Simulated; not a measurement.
What does this script print? It uses an electronic-structure code, Python API.

`methods.py`:
```python
"""C3H7N at several levels of theory."""

from pathlib import Path
import warnings

import dft as az
import numpy as np

GEOMETRY = """
C    -0.64460    1.08900   -0.02770
C    -0.07540   -0.09470    0.60100
C     0.94360   -0.66690   -0.32180
N     0.92230   -1.79820   -0.90330
H    -1.17400    0.87000   -1.00600
H    -1.44660    1.58750    0.62110
H     0.09170    1.89840   -0.24470
H    -0.80310   -0.82260    0.80810
H     0.41730    0.20020    1.58590
H     1.88980   -0.06930   -0.45390
H    -0.05580   -2.25040   -0.63820
"""


def main() -> None:
    warnings.simplefilter("ignore", az.DeckWarning)

    system = az.Crystal.molecule()
    for line in GEOMETRY.strip().splitlines():
        symbol, *xyz = line.split()
        system = system.atom(symbol, [float(v) for v in xyz])

    job = system.calculation().basis(gaussian="cc-pVDZ")

    print("functional    E (Ha)        dipole (D)   HOMO (eV)  LUMO (eV)")
    for name in ["b3lyp", "pbe", "revpbe", "blyp", "r2scan0", "hse06"]:
        report = job.functional(name).forces().orbitals().run(threads=1, runs_dir="runs").report
        lines = Path(report["orbitals_path"]).read_text().splitlines()
        field_of = lambda key: [line.split("=")[1].strip() for line in lines if line.startswith(key)]
        orbitals = [(27.211386 * float(e), s, float(n)) for e, s, n in zip(field_of("Ene="), field_of("Spin="), field_of("Occup="))]
        homo = max(e for e, _, n in orbitals if n > 0.5)
        lumo = min(e for e, _, n in orbitals if n < 0.5)
        dipole = 4.803205 * np.linalg.norm(report["charge_distribution"]["dipole_moment_e_ang"])
        print(f"{name:10s} {report['free_energy_ev'] / 27.211386246:14.6f} {dipole:9.3f} {homo:11.3f} {lumo:10.3f}")


if __name__ == "__main__":
    main()
```

```console
$ python methods.py
functional    E (Ha)        dipole (D)   HOMO (eV)  LUMO (eV)
b3lyp         -173.258409     2.370      -7.124     -0.028
pbe           -173.022907     2.311      -5.824     -0.915
revpbe        -173.207527     2.297      -5.804     -0.840
blyp          -173.162383     2.258      -5.706     -0.764
r2scan0       -173.132806     2.507      -7.620      0.315
hse06         -173.037486     2.436      -6.984     -0.178
```

What to keep in mind:
- Total energies depend on the basis set; only differences at equal settings carry meaning.
- The geometry is a force-field or estimated start, not a minimum of this method, and the basis set is short of its limit. A lower total doesn't mark the better method: functionals have no common bound, and MP2 and coupled cluster aren't variational.
- b3lyp holds the VWN-RPA fit, as in Gaussian; the form of ORCA and Turbomole is b3lyp5.
- Levels such as HOMO and LUMO are orbital energies: with these approximate functionals they aren't the ionisation energy and electron affinity, and their gap isn't the fundamental gap.
- hse06 follows the composition of plane-wave codes, whose totals differ by tens of mHa, up to about 0.1 Ha, from the form usual in Gaussian-basis programs (wpbeh).
- Finished in 33 s on 1 thread of Arm Neoverse N1 (shared host), peak memory 0.24 GiB.
